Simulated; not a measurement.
## How the surface energy of the (111) face of bcc V moves with the method

No measured value is used here.

```json
[
 {"level (code)": "LDA", "value (J/m²)": "3.11"},
 {"level (code)": "PBE", "value (J/m²)": "2.71"},
 {"level (code)": "PBEsol", "value (J/m²)": "___"}
]
```

Q: Fill in the missing entries.

A: 
- PBEsol, value (J/m²): 3.01

Computed faces are unreconstructed. Each level is taken at its own relaxed cell. The program's density-functional and Hartree–Fock values are scalar-relativistic unless marked +SOC, with PAW data made under PBE.
